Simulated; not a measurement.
The gradient vanishes at this geometry of phosphine.

```xyz
4

P      0.0416    -0.0009     0.5925
H     -0.4741     1.1059    -0.1634
H      1.1712    -0.1529    -0.2811
H     -0.7388    -0.9522    -0.1480
```
Charge 0, spin multiplicity 1.

Task: A frequency calculation with PBE/6-31G*, unrestricted follows. What does it show?

Result: Minimum. Vibrational wavenumbers (cm⁻¹): 1016, 1130, 1130, 2340, 2362, 2362. No other multiplicity that converged ends lower. At this point <S²> = 0.00.
